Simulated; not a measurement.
in.yaml

```yaml
crystal:
  periodic: [false, false, false]
  atoms:
    - {symbol: In, position_ang: [0.000000, 0.000000, 0.048303]}
    - {symbol: N, position_ang: [0.000000, 0.000000, -2.032231]}
    - {symbol: N, position_ang: [0.000000, 0.000000, 1.983927]}
basis:
  gaussian: {orbitals: def2-SVP, fitting: {mean_field: def2-universal-jkfit}}
total_charge: 1
magnetization: {spin_polarized: false, initial_magnetization: 2}
correlation: {method: ccsd_t, electrons: valence, diis_vectors: 12}
output: {forces: true}
```

```sh
$ dft run in.yaml --threads 1 --pin off --events-out ev --progress --plain --max-ram 2393MiB
```

Output:

```
372 factors; integrals over basis functions are off by at most 7.4e-2 eV
mean field evaluation 1: about -8084.6232 eV, gradient 4.1e1 eV
mean field evaluation 2: about -8049.3266 eV, gradient 9.8e1 eV
mean field evaluation 4: about -8081.6772 eV, gradient 4.7e1 eV
mean field evaluation 8: about -8091.4179 eV, gradient 2.4e1 eV
mean field evaluation 16: about -8060.1720 eV, gradient 7.2e1 eV
mean field evaluation 32: about -8091.0654 eV, gradient 4.5e-1 eV
mean field evaluation 64: about -8090.8505 eV, gradient 5.0e-1 eV
mean field evaluation 96: about -8091.1991 eV, gradient 1.9e0 eV
mean field evaluation 128: about -8094.0117 eV, gradient 8.1e0 eV
mean field evaluation 160: about -8091.3842 eV, gradient 3.0e1 eV
...
mean field evaluation 1568: about -8093.4650 eV, gradient 7.2e0 eV
mean field evaluation 1600: about -8096.5639 eV, gradient 1.0e0 eV
mean field evaluation 1632: about -8091.1596 eV, gradient 1.6e-4 eV
determinant -8094.36429457 eV, -297.4624012682 hartree, with singles and doubles -8103.17272846 eV, -297.7861052432 hartree
determinant -8094.30511650 eV, -297.4602265142 hartree, with singles and doubles -8103.09884933 eV, -297.7833902351 hartree
determinant -8092.68484900 eV, -297.4006827821 hartree, with singles and doubles -8101.58307440 eV, -297.7276865341 hartree
determinant -8092.61535926 eV, -297.3981290810 hartree, with singles and doubles -8101.38954966 eV, -297.7205746308 hartree
determinant -8092.35046541 eV, -297.3883944117 hartree, with singles and doubles -8101.30620761 eV, -297.7175118672 hartree
determinant -8092.26380516 eV, -297.3852097061 hartree, with singles and doubles -8101.01941380 eV, -297.7069723891 hartree
determinant -8091.33989347 eV, -297.3512565780 hartree, with singles and doubles -8101.75853403 eV, -297.7341345563 hartree
determinant -8091.15964839 eV, -297.3446326932 hartree, with singles and doubles -8100.49897971 eV, -297.6878467891 hartree
determinant -8091.12897900 eV, -297.3435056140 hartree, with singles and doubles -8100.53272034 eV, -297.6890867342 hartree
determinant -8091.06967413 eV, -297.3413262004 hartree, with singles and doubles -8100.50418048 eV, -297.6880379136 hartree
determinant -8090.87892036 eV, -297.3343161285 hartree, with singles and doubles -8100.53626608 eV, -297.6892170376 hartree
determinant -8090.85201386 eV, -297.3333273330 hartree, with singles and doubles -8100.40625717 eV, -297.6844392985 hartree
determinant -8094.36429457 eV, -297.4624012682 hartree, with singles and doubles -8103.21785436 eV, -297.7877635894 hartree
determinant -8094.30511650 eV, -297.4602265142 hartree, with singles and doubles -8103.14996612 eV, -297.7852687427 hartree
unrestricted determinant -8096.57473783 eV, -297.5436335599 hartree, S^2 3.2521
6 core orbitals not correlated: weight in the atoms' cores, before any rotation towards them, 1.000 or more for the frozen orbitals, at most 0.000 for the correlated occupied ones
reference -8094.36429457 eV, -297.4624012682 hartree; 12, 10 occupied and 36, 38 virtual orbitals, 372 factors
second order -7.41053134 eV of doubles, -0.10955643 eV of singles
cycle   1  -8.85356721 eV  change   -7.4e-6 eV  update   6.2e-6
cycle   2  -8.85356972 eV  change   -2.5e-6 eV  update   5.3e-6
cycle   3  -8.85357813 eV  change   -8.4e-6 eV  update   4.5e-6
cycle   4  -8.85357642 eV  change    1.7e-6 eV  update   2.3e-6
cycle   5  -8.85357386 eV  change    2.6e-6 eV  update   1.8e-6
cycle   6  -8.85357673 eV  change   -2.9e-6 eV  update   1.2e-6
cycle   7  -8.85357914 eV  change   -2.4e-6 eV  update   8.2e-7
perturbative correction -0.38333217 eV, -0.0140871974 hartree
WARN: in the space of 9 natural orbitals, full CI finds another state of this spin 1.654 eV below this run's state, or below the method's energy where it doesn't find this run's state
the calculation of the forces begins
Total energy: -8103.60120588 eV, -297.8018514978 hartree
Atom 0 at     0.000000     0.000000     0.048303 Å, force    -0.000000    -0.000000    -2.672516 eV/Å
Atom 1 at     0.000000     0.000000    -2.032231 Å, force    -0.000000     0.000000    -1.020398 eV/Å
Atom 2 at     0.000000     0.000000     1.983927 Å, force     0.000000     0.000000     3.692915 eV/Å
Dipole moment:    -0.000000     0.000000    -0.003040 e Å
```

Forces (eV/Å):
```
In   0.000  0.000 -2.673
N    0.000  0.000 -1.020
N    0.000  0.000  3.693
```

Ran on 1 thread of Arm Neoverse V2, shared host: 44 s wall, 0.23 GiB peak host memory.
